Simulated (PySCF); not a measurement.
# NH3 (ammonia) at SCS-MP2/def2-TZVPPD

What is the energy change on altering one bond length of NH3 (ammonia) at SCS-MP2/def2-TZVPPD? 

Program for the calculation: PySCF 2.14.0.

4 further runs of the same task are left out: 4 set aside as unsound or not needed.

**1. The structure to begin with**

NH3 has 4 atoms, charge 0, and is taken as a singlet. SMILES: `N`. The shape is that of a GFN2-xTB optimisation.

Bond lengths: N1–H2 1.013 Å, N1–H3 1.013 Å, N1–H4 1.013 Å. Angles: H2–N1–H3 107.7°, H2–N1–H4 107.7°, H3–N1–H4 107.7°.

**2. The energy at SCS-MP2/def2-TZVPPD**

input.py

```python
from pyscf import gto, scf, mp

molecule = gto.M(
    atom=[
    ('N', (-0.068160, 0.242830, 0.108060)),
    ('H', (0.491930, -0.300470, 0.753380)),
    ('H', (-0.891960, -0.300620, -0.118350)),
    ('H', (0.468190, 0.358250, -0.743090)),
],
    verbose=3,
    max_memory=1860,
    spin=0,
    basis='def2-tzvppd',
)

hf = scf.RHF(molecule)
hf.conv_tol = 1e-10
hf.kernel()
if not hf.converged:
    hf = hf.newton().run(hf.mo_coeff, hf.mo_occ)

pt = mp.MP2(hf, frozen=1).run()
energy = hf.e_tot + 1.2 * pt.e_corr_os + pt.e_corr_ss / 3
print('E = %.10f Eh' % energy)
```

Started as:

```sh
$ OMP_NUM_THREADS=1 python input.py
```

The program printed:

```text
converged SCF energy = -56.2219464655947
E(RMP2) = -56.4583865176288  E_corr = -0.236440052034072
E(SCS-RMP2) = -56.4602513889961  E_corr = -0.238304923401412
E = -56.4602513890 Eh
```

Run time: 1.6 s. Hardware: 1 thread of Arm Neoverse V1, shared host; peak memory 0.18 GiB.

**3. The distorted shape at the same level**

run.py

```python
from pyscf import gto, scf, mp

mol = gto.M(
    atom='N -0.336352 0.185116 0.533663; H 0.223738 -0.358184 1.178983; H -1.160152 -0.358334 0.307253; H 0.468190 0.358250 -0.743090',
    max_memory=1860,
    verbose=4,
    basis='def2-tzvppd',
    charge=0,
)

mf = scf.RHF(mol)
mf.conv_tol = 1e-10
mf.kernel()
if not mf.converged:
    mf = mf.newton().run(mf.mo_coeff, mf.mo_occ)

pt = mp.MP2(mf, frozen=1).run()
etot = mf.e_tot + 1.2 * pt.e_corr_os + pt.e_corr_ss / 3
print('E(%s) = %.9f' % ('SCS-MP2', etot))
```

Started as:

```sh
$ OMP_NUM_THREADS=1 python run.py
```

The program printed:

```text
PySCF version 2.14.0

[INPUT] num. atoms = 4
[INPUT] num. electrons = 10
[INPUT] charge = 0
[INPUT] spin (= nelec alpha-beta = 2S) = 0
[INPUT] symmetry False subgroup None
[INPUT] Mole.unit = angstrom
[INPUT] Symbol           X                Y                Z      unit          X                Y                Z       unit  Magmom
[INPUT]  1 N     -0.336352000000   0.185116000000   0.533663000000 AA   -0.635613161450   0.349818541275   1.008476912814 Bohr   0.0
[INPUT]  2 H      0.223738000000  -0.358184000000   1.178983000000 AA    0.422803543658  -0.676869662201   2.227954975518 Bohr   0.0
[INPUT]  3 H     -1.160152000000  -0.358334000000   0.307253000000 AA   -2.192369542866  -0.677153121120   0.580624020951 Bohr   0.0
[INPUT]  4 H      0.468190000000   0.358250000000  -0.743090000000 AA    0.884750874260   0.676994384125  -1.404236585903 Bohr   0.0

nuclear repulsion = 10.5910318562279
number of shells = 34
number of NR pGTOs = 109
number of NR cGTOs = 88
basis = def2-tzvppd
ecp = {}

******** <class 'pyscf.scf.hf.RHF'> ********
method = RHF
initial guess = minao
damping factor = 0
level_shift factor = 0
DIIS = <class 'pyscf.scf.diis.CDIIS'>
diis_start_cycle = 1
diis_space = 8
diis_damp = 0
SCF conv_tol = 1e-10
SCF conv_tol_grad = None
SCF max_cycles = 50
direct_scf = True
direct_scf_tol = 1e-13
Set gradient conv threshold to 1e-05
Initial guess from minao.
init E= -55.7269709587901
  HOMO = -0.297490253974672  LUMO = -0.00718621472085346  gap/eV = 7.89958
cycle= 1 E= -56.1047648636124  delta_E= -0.378  |g|= 0.231  |ddm|= 1.03
  HOMO = -0.38810188473186  LUMO = 0.0552371916237817  gap/eV = 12.06387
cycle= 2 E= -56.1198283374633  delta_E= -0.0151  |g|= 0.104  |ddm|= 0.194
  HOMO = -0.424541177073209  LUMO = 0.0567317206626896  gap/eV = 13.09610
cycle= 3 E= -56.1222571369169  delta_E= -0.00243  |g|= 0.0355  |ddm|= 0.0596
  HOMO = -0.415240051424135  LUMO = 0.0619571614561352  gap/eV = 12.98520
cycle= 4 E= -56.1227640372914  delta_E= -0.000507  |g|= 0.0107  |ddm|= 0.0278
  HOMO = -0.417169322574303  LUMO = 0.062412620471072  gap/eV = 13.05009
cycle= 5 E= -56.12284316058  delta_E= -7.91e-05  |g|= 0.00243  |ddm|= 0.013
  HOMO = -0.417556539684448  LUMO = 0.0624524556031645  gap/eV = 13.06171
cycle= 6 E= -56.1228495125648  delta_E= -6.35e-06  |g|= 0.000539  |ddm|= 0.00483
  HOMO = -0.417712289055586  LUMO = 0.0624423746097165  gap/eV = 13.06567
cycle= 7 E= -56.1228497995169  delta_E= -2.87e-07  |g|= 8.98e-05  |ddm|= 0.00131
  HOMO = -0.417712445570409  LUMO = 0.0624435155658958  gap/eV = 13.06571
cycle= 8 E= -56.1228498058305  delta_E= -6.31e-09  |g|= 2.75e-05  |ddm|= 0.000153
  HOMO = -0.41771410461957  LUMO = 0.0624430073610469  gap/eV = 13.06574
cycle= 9 E= -56.122849806626  delta_E= -7.95e-10  |g|= 1.09e-05  |ddm|= 4.82e-05
  HOMO = -0.417716197764385  LUMO = 0.062443104461309  gap/eV = 13.06580
cycle= 10 E= -56.1228498068152  delta_E= -1.89e-10  |g|= 4.23e-06  |ddm|= 2.87e-05
  HOMO = -0.417717153966507  LUMO = 0.0624430132819498  gap/eV = 13.06582
cycle= 11 E= -56.1228498068439  delta_E= -2.87e-11  |g|= 1.04e-06  |ddm|= 1.36e-05
  HOMO = -0.4177171957054  LUMO = 0.0624429926091565  gap/eV = 13.06582
Extra cycle  E= -56.1228498068447  delta_E= -7.39e-13  |g|= 5.78e-07  |ddm|= 1.24e-06
converged SCF energy = -56.1228498068447

******** <class 'pyscf.mp.mp2.RMP2'> ********
nocc = 4, nmo = 87
frozen orbitals 1
E(RMP2) = -56.3703214006968  E_corr = -0.247471593852139
E(SCS-RMP2) = -56.3736706526289  E_corr = -0.250820845784236
E_corr(same-spin) = -0.0532443078903812
E_corr(oppo-spin) = -0.194227285961758
E(SCS-MP2) = -56.373670653
```

It took 1.7 s on 1 thread of Arm Neoverse V1, shared host; peak memory 0.18 GiB.

**4. Results**

Level: SCS-MP2/def2-TZVPPD, 1 core orbital frozen.

| quantity | value |
| --- | --- |
| first shape: total energy | -56.46025 Eh |
| first shape: dipole moment (Hartree–Fock density) | 1.56 D |
| first shape: HOMO energy (Hartree–Fock orbitals) | -11.60 eV |
| first shape: LUMO energy (Hartree–Fock orbitals) | 2.15 eV |
| first shape: HOMO–LUMO gap (Hartree–Fock orbitals) | 13.75 eV |
| first shape: correlation energy (1 core orbital frozen) | -238.3 mEh |
| distorted shape: total energy | -56.37367 Eh |
| distorted shape: dipole moment (Hartree–Fock density) | 1.46 D |
| distorted shape: HOMO energy (Hartree–Fock orbitals) | -11.37 eV |
| distorted shape: LUMO energy (Hartree–Fock orbitals) | 1.70 eV |
| distorted shape: HOMO–LUMO gap (Hartree–Fock orbitals) | 13.07 eV |
| distorted shape: correlation energy (1 core orbital frozen) | -250.8 mEh |
| energy change with the N1–H4 bond stretched from 1.013 to 1.519 Å | 2.356 eV |

**Reading.** With the N1–H4 bond stretched from 1.013 to 1.519 Å the energy rises by 2.36 eV (227 kJ/mol). The first shape isn't relaxed at this level, so the change isn't measured from a minimum. Mulliken charges (first shape) of the mean-field density run from -0.36 on N1 to +0.12 on H4; in a basis this large or diffuse they mean little. Mulliken charges (distorted shape) of the mean-field density run from -0.40 on N1 to +0.14 on H4; in a basis this large or diffuse they mean little.
